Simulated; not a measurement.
Input file:

```yaml
crystal:
  periodic: [false, false, false]
  atoms:
    - { symbol: B, position_ang: [0.112714, -0.570741, -0.201463] }
    - { symbol: H, position_ang: [-0.123161, 0.5071, 1.926921] }
    - { symbol: H, position_ang: [1.092619, 0.090842, -0.282241] }
    - { symbol: H, position_ang: [-0.93669, -0.128775, -0.534383] }
    - { symbol: P, position_ang: [0.196173, -2.324632, 0.556488] }
    - { symbol: H, position_ang: [-0.70132, -3.003963, -0.278921] }
    - { symbol: H, position_ang: [1.386713, -2.809466, 0.000398] }
    - { symbol: H, position_ang: [-0.130048, -0.182766, 2.055502] }
basis:
  gaussian: { orbitals: "6-31G*" }
hamiltonian:
  xc: hf
relax:
  f_tol: 0.03
  max_steps: 50
output:
  orbitals: {}
```

Command:

```bash
$ dft run input.yaml --threads 1 --pin off --max-ram 2048MiB --backend cpu --events-out ev --progress --plain --runs-dir out
```

Hardware: 1 thread of Arm Neoverse V1, with other jobs on the host.

Task: Roughly how long does this run take, and how much memory?

Result: 7.2 s, with a peak of 0.092 GiB, for 13 ionic steps.
